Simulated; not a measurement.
A geometry optimisation was started from the structure below. C6H6 (intended: SMILES C12C3C1C4C2C34), flat, all ring bonds of one length.

```xyz
12

C     -0.7143    -0.7145     0.0000
C     -0.7143     0.7143     0.0000
C     -1.9517    -0.0001     0.0000
C      1.9519    -0.0001     0.0000
C      0.7145    -0.7145     0.0000
C      0.7145     0.7143     0.0000
H     -1.0015    -1.7865     0.0000
H     -1.0020     1.7880     0.0000
H     -3.0635    -0.0001     0.0000
H      3.0617    -0.0001     0.0000
H      1.0023    -1.7885     0.0000
H      1.0022     1.7879     0.0000
```
Charge 0, spin multiplicity 1.

Problem. Does this structure survive relaxation with PBE0-D3(BJ)/def2-TZVP, restricted, and what comes out?

Solution. After 7 energy evaluations the energy has fallen by 437.5 kcal/mol and it rearranges, SMILES c1ccccc1. Against the intended bonding: No longer counted as bonds: C1–C2 (1.43 → 2.40 Å), C3–C4 (3.90 → 2.78 Å) (as at the start), C5–C6 (1.43 → 2.40 Å). The end point (D6h): minimum.

Final geometry:
Distances (Å): C1–C3 1.388, C1–C5 1.388, C1–H7 1.084, C2–C3 1.388, C2–C6 1.388, C2–H8 1.084, C3–H9 1.084, C4–C5 1.388, C4–C6 1.388, C4–H10 1.084, C5–H11 1.084, C6–H12 1.084; angles (°): C3–C1–C5 120.0, C3–C1–H7 120.0, C5–C1–H7 120.0, C3–C2–C6 120.0, C3–C2–H8 120.0, C6–C2–H8 120.0, C1–C3–C2 120.0, C1–C3–H9 120.0, C2–C3–H9 120.0, C5–C4–C6 120.0, C5–C4–H10 120.0, C6–C4–H10 120.0, C1–C5–C4 120.0, C1–C5–H11 120.0, C4–C5–H11 120.0, C2–C6–C4 120.0, C2–C6–H12 120.0, C4–C6–H12 120.0.

The intended structure (SMILES C12C3C1C4C2C34) lies 110.0 kcal/mol higher at this level. Bonds are judged by distance (1.2 times the sum of covalent radii, 1.32 for bridging hydrogen, 1.5 where pieces are held stiffly; atoms across a flat four-ring of two O, N, S or halogen bridges, and doubly bridged s-block atoms, are not joined).

The first relaxation and Hessian took about 8 core-minutes (a rough figure).
